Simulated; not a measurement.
`Cc1ccco1` + H₂ → `c1ccoc1` + CH₄ at 600 K and 1 bar (hydrogenolysis of a C–C bond).

Calculated with an electronic-structure code (gas phase, PBE0-D4/def2-TZVP geometries, no zero-point term in ΔE). CCSD(T)/CBS is the MP2 limit (def2-TZVPP, def2-QZVPP) plus CCSD(T) − MP2 in def2-TZVPP, frozen cores. This one scheme is used for every species.

| species | CCSD(T)/CBS energy (Eh) | H − E (kJ/mol) | S (J/(mol·K)) |
| --- | --- | --- | --- |
| `Cc1ccco1` | -269.02256 | 312.3 | 392.5 |
| H₂ | -1.17544 | 43.9 | 150.8 |
| `c1ccoc1` | -229.75407 | 225.6 | 330.1 |
| CH₄ | -40.46206 | 140.4 | 215.7 |

H − E and S are ideal-gas, rigid-rotor, harmonic terms from PBE0-D4/def2-TZVP. For small species the MP2-based limit differs from directly extrapolated CCSD(T) by up to some mEh (0.8 for H₂); such offsets cancel only in part. 1 Eh = 2625.50 kJ/mol, R = 8.31446 J/(mol·K).

Problem. By hand: ΔE, ΔH, ΔS and ΔG.

Solution. ΔE = (-229.75407) + (-40.46206) − (-269.02256) − (-1.17544) = -0.01813 Eh = -47.6 kJ/mol. Δ(H − E) = 225.6 + 140.4 − 312.3 − 43.9 = 9.8, so ΔH = -37.8 kJ/mol. ΔS = 330.1 + 215.7 − 392.5 − 150.8 = 2.5 J/(mol·K). ΔG = -37.8 − 600 × (2.5)/1000 = -39.3 kJ/mol.

Problem. By hand: the equilibrium constant, and the temperature at which ΔG would vanish if ΔH and ΔS stayed fixed.

Solution. log₁₀ K = −ΔG/(RT ln 10) = 3.4. ΔH and −TΔS have one sign here, so there is no such temperature.

The number of gas molecules stays the same, so ΔS is small and ΔH decides. A doubt of 5 kJ/mol in ΔE shifts log₁₀ K by 0.4 here. These are equilibria of isolated gas molecules and say nothing of rates. Largest T1 diagnostic: 0.013 (customary marks: 0.02 for closed shells, 0.045 for open ones).

ΔS is within the doubt of such terms, so its sign, and with it that verdict, could turn.

Wall times of runs on species here (2 to 12 atoms): PBE0-D4/def2-TZVPP single point (4 runs), 0.05 to 6 s each on 2 threads; PBE0-D4/def2-TZVP vibrational analysis (4 runs), 0.15 s to 4.6 min each on 2 threads, plus one NVIDIA H100 GPU for one of the runs. The processor was AMD EPYC 7R13 (where recorded). Some hosts and some GPUs were shared, so the times are rough. The program was a development build.
